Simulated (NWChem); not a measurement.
Molecule: acetone (C$_{3}$H$_{6}$O); SMILES CC(C)=O

All runs: NWChem. The geometry was optimised at PBE-D3(BJ)/def2-SVP. Ions are spin-unrestricted doublets at the neutral geometry; other ion states weren't tried.

For level LRC-wPBEh/def2-SVP:

```
Property       Result
-------------  ------
−ε(HOMO) (eV)    8.98
```

Problem. Estimate the same quantities for level B3LYP/def2-SVP.

Solution. 
* **−ε(HOMO) (eV)**: 6.82
